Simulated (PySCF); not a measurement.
C4H6N2.
Structure used (PBE0-D3(BJ)/def2-SVP), in Å, numbered top down from 1:
```xyz
12
C4H6N2 angstrom
C      1.813    0.009    0.314
C      0.340    0.117    0.144
N     -0.452    0.947    0.783
C     -1.714    0.703    0.317
C     -1.694   -0.295   -0.625
N     -0.373   -0.658   -0.724
H      2.125    0.743    1.067
H      2.353    0.220   -0.623
H      2.116   -0.993    0.659
H     -2.579    1.257    0.682
H     -2.475   -0.766   -1.216
H      0.003   -1.373   -1.332
```

Jobs on this species (12 atoms, 44 electrons) with PySCF (density fitting). Hardware of each: Arm Neoverse V1, one thread, on a shared host. Times come from a shared host and carry two figures at best.

| level and settings | work | basis functions | SCF cycles | wall time |
| --- | --- | --- | --- | --- |
| BHandHLYP/aug-pcX-1 (pcseg-1 on H) | K-edge TDA, 32 lines | 228 | ? | ? |
| PBE0/pcSseg-1, IEF-PCM water | shieldings, ring-centre shieldings | 132 | 13 | 13 s |
| CAM-B3LYP/def2-SVPD | 6 singlets by full TDDFT, polarisability, dynamic polarisability, density and orbital grids written | 168 | 13 | 30 s |
| CAM-B3LYP/def2-SVPD, IEF-PCM water | 6 singlets by full TDDFT, polarisability | 168 | 12 | 24 s |
| PBE0-D3(BJ)/def2-SVP, grid level 1 | geometry optimisation from a GFN2-xTB start | 114 | 32 | 24 s |
| PBE0/pcSseg-1, IEF-PCM chloroform | shieldings, ring-centre shieldings, charges and field gradients | 132 | 13 | 14 s |
| CAM-B3LYP/def2-SVPD, IEF-PCM chloroform | 6 singlets by full TDDFT, polarisability | 168 | 12 | 23 s |

Q: Fill in the missing figures.

A: 
- BHandHLYP/aug-pcX-1 (pcseg-1 on H); K-edge TDA, 32 lines: 19 s, 13 SCF cycles

Q: What do all jobs in the table cost together?

A: About 2.5 min; the longest takes about 20 % of that, and about 2.3 times as long as the shortest.
